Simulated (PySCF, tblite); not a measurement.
**Acetonitrile (C₂H₃N): isotopologues and vibrational averages**

Aim: rotational constants, zero-point energies and shieldings of isotopologues of Acetonitrile (C₂H₃N) (`CC#N`).

Computed with tblite 0.8.0 (tight binding) and PySCF 2.14.0 (DFT, with response routines of our own); each step states its level. Atoms count from 0 throughout.

### Step 1. The molecule as given

6 atoms, charge 0, multiplicity 1; geometry from: force field or distance geometry start.

Bonds of the start (Å): C0–C1 1.42, C0–H3 1.11, C0–H4 1.14, C0–H5 1.14, C1–N2 1.22.

### Step 2. GFN2-xTB relaxation, lowest of a short conformer search

What the job is given:

```
{"job": {"xc": "GFN2-xTB", "basis": "xTB", "kind": "relax"}, "charge": 0, "multiplicity": 1}
C     -0.459800    -0.006600    -0.025100
C      0.960700     0.005400    -0.045900
N      2.172700    -0.056800     0.030400
H     -0.885400    -0.830100    -0.626600
H     -0.867700    -0.048600     1.043200
H     -0.907900     0.944600    -0.462400
```

On the command line:

```sh
$ OMP_NUM_THREADS=1 python ens_run.py task.json out
```

This one command runs the whole study; its stages follow in the order run.

What it wrote:

```text
step      E/eV     max force
  0    -236.01385    7.435
  1    -234.50865   31.604
  2    -236.32338    3.757
  3    -236.38277    1.895
  4    -236.41218    0.859
  5    -236.41652    0.529
  6    -236.42238    0.193
  7    -236.42346    0.203
  8    -236.42454    0.073
  9    -236.42475    0.063
 10    -236.42524    0.101
 11    -236.42561    0.113
 12    -236.42590    0.068
 13    -236.42603    0.050
 14    -236.42610    0.052
 15    -236.42614    0.036
 16    -236.42615    0.011
 17    -236.42615    0.002
```

Gain 0.412 eV; displacement 0.06 Å root mean square.

### Step 3. Tight optimisation and Hessian

What the job is given:

```
{"job": {"xc": "B3LYP", "basis": "pcSseg-1", "grid": 2, "temperatures": [298.15, 500], "kind": "geom"}, "charge": 0, "multiplicity": 1}
C     -0.485174     0.008702    -0.016531
C      0.951378    -0.012789    -0.010292
N      2.093855    -0.030014    -0.005404
H     -0.859318    -0.831725    -0.599953
H     -0.854795    -0.067237     1.005366
H     -0.833457     0.941025    -0.459484
```

What it wrote:

```text
step   0  E = -3612.1837904 eV  max force = 1.32709
step   1  E = -3612.2017931 eV  max force = 0.10778
step   2  E = -3612.2019589 eV  max force = 0.00199
step   3  E = -3612.2019593 eV  max force = 0.00020
step   4  E = -3612.2019593 eV  max force = 0.00020
harmonic wavenumbers (cm-1): 382.4 382.6 928.6 1057.8 1058.0 1403.0 1464.4 1464.5 2364.4 3040.5 3117.4 3117.5
```

It took 52 s on 1 thread of Arm Neoverse V2, shared host; peak memory 0.37 GiB.

### Step 4. Displacements along the modes, parent

What the job is given:

```
{"job": {"xc": "B3LYP", "basis": "pcSseg-1", "grid": 2, "temperatures": [298.15, 500], "kind": "vib", "mass_numbers": [12, 12, 14, 1, 1, 1]}, "charge": 0, "multiplicity": 1}
C     -0.486311     0.008616    -0.016479
C      0.970077    -0.013162    -0.010229
N      2.122995    -0.030360    -0.005276
H     -0.874918    -0.831633    -0.600335
H     -0.870365    -0.066864     1.005636
H     -0.848989     0.941364    -0.459615
```

What it wrote:

```text
mode    cm-1    km/mol   phi_rrr   E(+)/cm-1  E(-)/cm-1
  1    382.44     0.20      -1.9      70.20      70.30
  2    382.60     0.20       5.9      70.49      70.05
  3    928.59     1.63    -249.3     158.51     176.43
  4   1057.85     3.74      -2.6     190.87     191.09
  5   1057.98     3.74      -2.9     190.89     191.09
  6   1403.01     3.24      97.5     256.43     249.32
  7   1464.35    15.29      30.1     264.72     262.55
  8   1464.52    15.28     -58.3     261.54     265.75
  9   2364.36     8.51     615.3     448.54     404.36
 10   3040.46     2.52   -1046.3     511.31     586.54
 11   3117.38     0.16    -537.1     544.83     583.39
 12   3117.45     0.16    -630.2     541.48     586.73
```

Wall time 44 s (1 thread of Arm Neoverse V2, shared host); peak memory 0.36 GiB.

### Step 5. Displacements along the modes, 2H at atom 3

What the job is given:

```
{"job": {"xc": "B3LYP", "basis": "pcSseg-1", "grid": 2, "temperatures": [298.15, 500], "kind": "vib", "mass_numbers": [12, 12, 14, 2, 1, 1]}, "charge": 0, "multiplicity": 1}
C     -0.486311     0.008616    -0.016479
C      0.970077    -0.013162    -0.010229
N      2.122995    -0.030360    -0.005276
H     -0.874918    -0.831633    -0.600335
H     -0.870365    -0.066864     1.005636
H     -0.848989     0.941364    -0.459615
```

What it wrote:

```text
mode    cm-1    km/mol   phi_rrr   E(+)/cm-1  E(-)/cm-1
  1    363.01     0.43      -1.9      66.66      66.82
  2    379.25     0.25       0.1      69.75      69.71
  3    853.97     1.29      72.6     156.39     151.16
  4    959.46     1.25     122.3     177.24     168.46
  5   1012.65     5.21      -0.4     182.69     182.74
  6   1295.70     6.19       7.2     233.71     233.16
  7   1297.31     7.72      17.2     234.70     233.39
  8   1445.77    13.49      70.6     262.95     257.80
  9   2265.92     0.71   -1220.1     367.10     454.71
 10   2364.26     8.48     614.4     448.48     404.37
 11   3068.63     1.63   -1324.6     507.38     602.58
 12   3117.27     0.13      -2.0     564.00     564.15
```

Run time: 43 s. Hardware: 1 thread of Arm Neoverse V2, shared host; peak memory 0.36 GiB.

### Step 6. Displacements along the modes, 13C at atom 1

What the job is given:

```
{"job": {"xc": "B3LYP", "basis": "pcSseg-1", "grid": 2, "temperatures": [298.15, 500], "kind": "vib", "mass_numbers": [12, 13, 14, 1, 1, 1]}, "charge": 0, "multiplicity": 1}
C     -0.486311     0.008616    -0.016479
C      0.970077    -0.013162    -0.010229
N      2.122995    -0.030360    -0.005276
H     -0.874918    -0.831633    -0.600335
H     -0.870365    -0.066864     1.005636
H     -0.848989     0.941364    -0.459615
```

What it wrote:

```text
mode    cm-1    km/mol   phi_rrr   E(+)/cm-1  E(-)/cm-1
  1    373.78     0.21      -1.8      68.58      68.67
  2    373.94     0.21       5.6      68.86      68.44
  3    924.84     1.59    -249.5     157.83     175.76
  4   1052.92     3.65      -2.4     190.01     190.22
  5   1053.06     3.66      -2.7     190.04     190.22
  6   1403.00     3.24      97.5     256.42     249.32
  7   1464.00    15.35      30.3     264.66     262.48
  8   1464.16    15.35      58.4     265.70     261.48
  9   2308.25     8.28    -601.8     394.71     437.91
 10   3040.45     2.51   -1046.4     511.30     586.54
 11   3117.38     0.16    -537.1     544.83     583.39
 12   3117.45     0.16     630.2     586.73     541.48
```

Run time: 44 s. Hardware: 1 thread of Arm Neoverse V2, shared host; peak memory 0.36 GiB.

### Step 7. Displacements along the modes, 15N at atom 2, 2H at atom 3

What the job is given:

```
{"job": {"xc": "B3LYP", "basis": "pcSseg-1", "grid": 2, "temperatures": [298.15, 500], "kind": "vib", "mass_numbers": [12, 12, 15, 2, 1, 1]}, "charge": 0, "multiplicity": 1}
C     -0.486311     0.008616    -0.016479
C      0.970077    -0.013162    -0.010229
N      2.122995    -0.030360    -0.005276
H     -0.874918    -0.831633    -0.600335
H     -0.870365    -0.066864     1.005636
H     -0.848989     0.941364    -0.459615
```

What it wrote:

```text
mode    cm-1    km/mol   phi_rrr   E(+)/cm-1  E(-)/cm-1
  1    360.39     0.34      -1.8      66.15      66.30
  2    376.58     0.19       0.1      69.22      69.19
  3    849.76     1.31     -77.6     150.22     155.80
  4    954.63     1.19     108.2     175.86     168.09
  5   1012.52     5.16      -0.4     182.67     182.71
  6   1295.67     6.22       7.9     233.74     233.14
  7   1297.15     7.72      16.9     234.66     233.38
  8   1445.76    13.50      70.6     262.95     257.79
  9   2265.84     0.79   -1217.0     367.18     454.57
 10   2334.33     8.02    -591.4     399.78     442.23
 11   3068.62     1.62   -1324.7     507.38     602.58
 12   3117.27     0.13      -2.0     564.00     564.15
```

It took 44 s on 1 thread of Arm Neoverse V2, shared host; peak memory 0.36 GiB.

### Step 8. Displacements along the modes, 15N at atom 2

What the job is given:

```
{"job": {"xc": "B3LYP", "basis": "pcSseg-1", "grid": 2, "temperatures": [298.15, 500], "kind": "vib", "mass_numbers": [12, 12, 15, 1, 1, 1]}, "charge": 0, "multiplicity": 1}
C     -0.486311     0.008616    -0.016479
C      0.970077    -0.013162    -0.010229
N      2.122995    -0.030360    -0.005276
H     -0.874918    -0.831633    -0.600335
H     -0.870365    -0.066864     1.005636
H     -0.848989     0.941364    -0.459615
```

What it wrote:

```text
mode    cm-1    km/mol   phi_rrr   E(+)/cm-1  E(-)/cm-1
  1    379.78     0.14      -1.9      69.68      69.78
  2    379.94     0.14       5.8      69.96      69.53
  3    919.74     1.63    -244.1     157.09     174.64
  4   1057.71     3.69      -2.6     190.84     191.06
  5   1057.84     3.70      -2.9     190.87     191.07
  6   1402.94     3.24      97.2     256.40     249.32
  7   1464.34    15.30      30.1     264.72     262.55
  8   1464.51    15.30     -58.3     261.54     265.75
  9   2334.38     8.13     593.8     442.33     399.70
 10   3040.45     2.51   -1046.3     511.30     586.54
 11   3117.38     0.16     537.1     583.39     544.83
 12   3117.45     0.16     630.2     586.73     541.48
```

It took 43 s on 1 thread of Arm Neoverse V2, shared host; peak memory 0.36 GiB.

### Step 9. Displacements along the modes, 13C at atom 0

What the job is given:

```
{"job": {"xc": "B3LYP", "basis": "pcSseg-1", "grid": 2, "temperatures": [298.15, 500], "kind": "vib", "mass_numbers": [13, 12, 14, 1, 1, 1]}, "charge": 0, "multiplicity": 1}
C     -0.486311     0.008616    -0.016479
C      0.970077    -0.013162    -0.010229
N      2.122995    -0.030360    -0.005276
H     -0.874918    -0.831633    -0.600335
H     -0.870365    -0.066864     1.005636
H     -0.848989     0.941364    -0.459615
```

What it wrote:

```text
mode    cm-1    km/mol   phi_rrr   E(+)/cm-1  E(-)/cm-1
  1    382.18     0.22       1.9      70.25      70.16
  2    382.34     0.22      -5.9      70.01      70.44
  3    911.18     1.49    -248.1     155.42     173.25
  4   1049.33     4.05      -3.2     189.32     189.58
  5   1049.46     4.05      -3.8     189.33     189.60
  6   1392.24     3.39     -94.6     247.48     254.38
  7   1462.94    15.27      29.7     264.44     262.31
  8   1463.10    15.26      58.2     265.50     261.29
  9   2363.47     8.48     617.6     448.46     404.12
 10   3037.23     2.55   -1044.8     510.78     585.90
 11   3105.97     0.15    -546.1     542.44     581.63
 12   3106.04     0.15    -614.0     539.99     584.07
```

Run time: 43 s. Hardware: 1 thread of Arm Neoverse V2, shared host; peak memory 0.36 GiB.

### Step 10. Displacements along the modes, 2H at atom 3, 2H at atom 4, 2H at atom 5

What the job is given:

```
{"job": {"xc": "B3LYP", "basis": "pcSseg-1", "grid": 2, "temperatures": [298.15, 500], "kind": "vib", "mass_numbers": [12, 12, 14, 2, 2, 2]}, "charge": 0, "multiplicity": 1}
C     -0.486311     0.008616    -0.016479
C      0.970077    -0.013162    -0.010229
N      2.122995    -0.030360    -0.005276
H     -0.874918    -0.831633    -0.600335
H     -0.870365    -0.066864     1.005636
H     -0.848989     0.941364    -0.459615
```

What it wrote:

```text
mode    cm-1    km/mol   phi_rrr   E(+)/cm-1  E(-)/cm-1
  1    350.99     0.65       1.9      64.61      64.51
  2    351.13     0.65       6.1      64.80      64.35
  3    835.69     2.11    -112.2     146.51     154.55
  4    859.88     1.13      -4.0     154.79     155.06
  5    859.94     1.13       4.2     155.08     154.78
  6   1051.70     7.24     -20.8     188.61     190.10
  7   1051.82     7.24     -33.4     188.16     190.57
  8   1125.53     0.53    -124.4     198.32     207.33
  9   2183.76     1.44     625.4     416.37     371.40
 10   2310.52     0.12     221.2     425.46     409.57
 11   2310.57     0.12    -492.6     399.81     435.20
 12   2364.03     8.55     614.1     448.43     404.34
```

It took 42 s on 1 thread of Arm Neoverse V2, shared host; peak memory 0.36 GiB.

### Step 11. Vibrational averages by isotopologue

What the job is given:

```
{"job": {"xc": "B3LYP", "basis": "pcSseg-1", "grid": 2, "temperatures": [298.15, 500], "kind": "iso"}, "charge": 0, "multiplicity": 1}
C     -0.486311     0.008616    -0.016479
C      0.970077    -0.013162    -0.010229
N      2.122995    -0.030360    -0.005276
H     -0.874918    -0.831633    -0.600335
H     -0.870365    -0.066864     1.005636
H     -0.848989     0.941364    -0.459615
```

What it wrote:

```text
parent
  Be/MHz 158488.219 9239.388 9239.379
  B0/MHz 156573.389 9209.947 9209.948
  ZPE/cm-1 9890.5
  <sigma>(0 K)/ppm 175.642 60.243 -47.373 29.104 29.104 29.105
2H at atom 3
  Be/MHz 121150.619 8791.949 8644.157
  B0/MHz 119913.492 8765.646 8613.528
  ZPE/cm-1 9211.6
  <sigma>(0 K)/ppm 175.838 60.239 -47.398 29.238 29.116 29.116
13C at atom 1
  Be/MHz 158488.219 9234.737 9234.728
  B0/MHz 156569.804 9205.384 9205.385
  ZPE/cm-1 9846.6
  <sigma>(0 K)/ppm 175.664 60.278 -47.233 29.105 29.105 29.106
15N at atom 2, 2H at atom 3
  Be/MHz 121141.389 8524.496 8385.444
  B0/MHz 119904.904 8499.342 8356.192
  ZPE/cm-1 9189.3
  <sigma>(0 K)/ppm 175.845 60.262 -47.335 29.238 29.116 29.116
15N at atom 2
  Be/MHz 158488.219 8961.206 8961.198
  B0/MHz 156573.527 8933.087 8933.088
  ZPE/cm-1 9868.2
  <sigma>(0 K)/ppm 175.649 60.266 -47.311 29.105 29.105 29.105
13C at atom 0
  Be/MHz 158488.219 8972.514 8972.505
  B0/MHz 156581.446 8944.862 8944.863
  ZPE/cm-1 9852.7
  <sigma>(0 K)/ppm 175.661 60.243 -47.354 29.107 29.107 29.107
2H at atom 3, 2H at atom 4, 2H at atom 5
  Be/MHz 79305.026 7883.31 7883.297
  B0/MHz 78606.395 7856.124 7856.127
  ZPE/cm-1 7827.8
  <sigma>(0 K)/ppm 176.231 60.236 -47.446 29.265 29.265 29.265
```

Rotational constants (MHz) at equilibrium and in the ground state:

```
                            isotopologue                        Be                        B0  zero-point change (cm⁻¹)
                                  parent  158488.2, 9239.4, 9239.4  156573.4, 9209.9, 9209.9                       0.0
                            2H at atom 3  121150.6, 8791.9, 8644.2  119913.5, 8765.6, 8613.5                    -678.9
                           13C at atom 1  158488.2, 9234.7, 9234.7  156569.8, 9205.4, 9205.4                     -43.9
             15N at atom 2, 2H at atom 3  121141.4, 8524.5, 8385.4  119904.9, 8499.3, 8356.2                    -701.2
                           15N at atom 2  158488.2, 8961.2, 8961.2  156573.5, 8933.1, 8933.1                     -22.3
                           13C at atom 0  158488.2, 8972.5, 8972.5  156581.4, 8944.9, 8944.9                     -37.8
2H at atom 3, 2H at atom 4, 2H at atom 5   79305.0, 7883.3, 7883.3   78606.4, 7856.1, 7856.1                   -2062.7
```

Shieldings of the first species (ppm): at equilibrium, the vibrational parts at 0 K, and the averages:

```
atom  equilibrium  anharmonic  harmonic     0 K  298.15 K   500 K
  C0       178.94       -1.67     -1.62  175.64    175.42  175.17
  C1        61.82        0.02     -1.60   60.24     60.08   59.85
  N2       -41.71       -0.26     -5.41  -47.37    -48.51  -50.35
  H3        29.74       -0.27     -0.36   29.10     29.09   29.06
  H4        29.74       -0.27     -0.36   29.10     29.09   29.06
  H5        29.74       -0.27     -0.36   29.10     29.09   29.06
```

Isotope effects on the shieldings at 0 K (ppb; positive means more shielded):

```
atom  2H at atom 3  13C at atom 1  15N at atom 2, 2H at atom 3  15N at atom 2  13C at atom 0  2H at atom 3, 2H at atom 4, 2H at atom 5
  C0           196             22                          204              8             19                                       589
  C1            -4             35                           20             24              1                                        -6
  N2           -24            140                           38             62             20                                       -73
  H3           133              1                          134              0              2                                       160
  H4            12              1                           12              0              2                                       160
  H5            11              1                           11              0              2                                       160
```

### Step 12. Summary of results

| quantity | value |
| --- | --- |
| point group | C3v |
| B0 of the first species | 156573.4, 9209.9, 9209.9 MHz |
| zero-point energy | 9890 cm⁻¹ |
| zero-point change of σ(N2) | -5.67 ppm |

What this shows: Zero-point motion changes the shielding of N2 most, by -5.67 ppm. The largest secondary isotope effect is 589 ppb on C0, 1 bond from the change (2H at atom 3, 2H at atom 4, 2H at atom 5).
